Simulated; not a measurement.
A nudged elastic band was laid between two geometries of AlH3 + H4Si (9 atoms, charge 0, multiplicity 1).

Computed with RKS BLYP-D4/def2-SVP.

```json
{"movable images": "7", "climbing image": "yes", "spring": "5.0 eV/Å²", "optimiser": "quadratic models (default)", "start path": "through a guess of the saddle point", "force threshold": "0.03 eV/Å", "iteration limit": "60", "end points": "relaxed"}
```

Initial state:

```xyz
9
Properties=species:S:1:pos:R:3
Al -0.033 0.289 0.143
H 0.471 1.139 1.397
H 1.043 -0.446 -0.787
H -1.545 0.397 -0.358
Si 0.145 -2.770 1.123
H -0.240 -3.275 -0.227
H 1.624 -2.725 1.314
H -0.525 -3.549 2.212
H -0.398 -1.353 1.275
```

Final state:

```xyz
9
Properties=species:S:1:pos:R:3
Al -0.089 -0.550 -0.151
H 0.138 0.779 1.663
H 1.178 0.239 -0.718
H -1.551 0.052 -0.374
Si 0.160 -2.830 0.773
H -0.304 -3.854 -0.230
H 1.582 -3.171 1.131
H -0.671 -3.032 2.014
H 0.098 0.074 1.984
```

Q: What changes between the two ends?

A: Bonds broken: Al1–H2, Si5–H9. Bonds formed: Al1–Si5, H2–H9. AlH3 + H4Si becomes AlH5Si + H2.

Q: What energy profile does the band end with?

A: It converged. The highest image is number 5 of 0 to 8, 105.3 kJ/mol above the first end and 77.4 kJ/mol above the last; the last end lies 27.9 kJ/mol above the first. A vibrational analysis at the climbing image gives one clearly imaginary mode, 1075i cm⁻¹: a first-order saddle point. The orbitals stay closed-shell, which can raise the energy where a bond breaks towards radicals; this wasn't checked here.

| image | path coordinate (Å) | energy (kJ/mol) | Al1–H2 (Å) | Si5–H9 (Å) | Al1–Si5 (Å) |
| --- | --- | --- | --- | --- | --- |
| 0 | 0.00 | 0.0 | 1.60 | 1.52 | 3.22 |
| 1 | 0.49 | 0.2 | 1.60 | 1.52 | 3.23 |
| 2 | 0.98 | 0.7 | 1.60 | 1.52 | 3.27 |
| 3 | 1.47 | 7.8 | 1.59 | 1.52 | 3.14 |
| 4 | 1.96 | 48.7 | 1.61 | 1.60 | 2.90 |
| 5 | 2.45 | 105.3 | 1.73 | 1.92 | 2.67 |
| 6 | 2.99 | 54.2 | 2.00 | 2.37 | 2.49 |
| 7 | 3.53 | 29.5 | 2.21 | 2.84 | 2.47 |
| 8 | 4.07 | 27.9 | 2.26 | 3.15 | 2.47 |

Q: What is the geometry of the highest image?

A: 
```xyz
9
Properties=species:S:1:pos:R:3:forces:R:3
Al -0.122 -0.124 -0.006 0.00 0.00 0.00
H 0.245 0.378 1.604 0.00 0.00 0.00
H 1.166 0.083 -0.900 0.00 0.00 0.00
H -1.677 0.042 -0.239 0.00 0.00 0.00
Si 0.154 -2.589 0.979 0.00 0.00 0.00
H -0.208 -3.317 -0.289 0.00 0.00 0.00
H 1.546 -2.994 1.368 0.00 0.00 0.00
H -0.806 -3.025 2.049 0.00 0.00 0.00
H 0.243 -0.747 1.526 0.00 0.00 0.00
```

Q: What are the harmonic wavenumbers there?

A: 1075i, 94, 265, 280, 441, 495, 585, 637, 667, 810, 901, 904, 919, 1067, 1541, 1748, 1914, 1943, 2126, 2153, 2164 cm⁻¹.

Time of the run: 2.1 min on 1 thread of Intel(R) Xeon(R) 6975P-C (Granite Rapids), on a shared host, peak memory 0.14 GiB.
